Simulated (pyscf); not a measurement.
Optimised with ωB97X-D3(BJ)/def2-SVP in PySCF.

Q: Estimate by transition-state theory (the high-pressure limit) the rate constant of cyclic CH₃FO₃Si (SMILES O[Si]1(O)OC1F) + HF -> HO–Si(OH)(OH)–CH(F)–F (singlet surface; C–O, F–H broken, C–F, H–O formed) at 900 K, with ωB97M-D3(BJ)/def2-TZVP energies (ideal gas, 1 atm, RRHO with modes under 100 cm⁻¹ raised to 100, one conformer, R ln 2 for chiral ones without a mode under 150 cm⁻¹; no tunnelling).

A: The electronic barrier is 16.1 kcal/mol and the thermal terms add +29.6, so ΔG‡ = 45.7 kcal/mol. With k_BT/h = 1.88e+13 s⁻¹ and RT = 1.788 kcal/mol, and a volume of 1.23e-19 cm³ per molecule at 1 atm, k = 1.9e-17 cm³ molecule⁻¹ s⁻¹. The product is born with the 61 kcal/mol of the reverse barrier and needs collisions to keep. Wigner's tunnelling factor for 244i cm⁻¹ would be 1.01. A shift of 1 kcal/mol in the barrier changes k by a factor 1.7. On the reactant side the descent ends in a bound adduct, 8.2 kcal/mol under the separated species and 25.2 kcal/mol under the saddle at ωB97X-D3(BJ)/def2-TZVP. One saddle was located; it need not be the lowest between these sides.
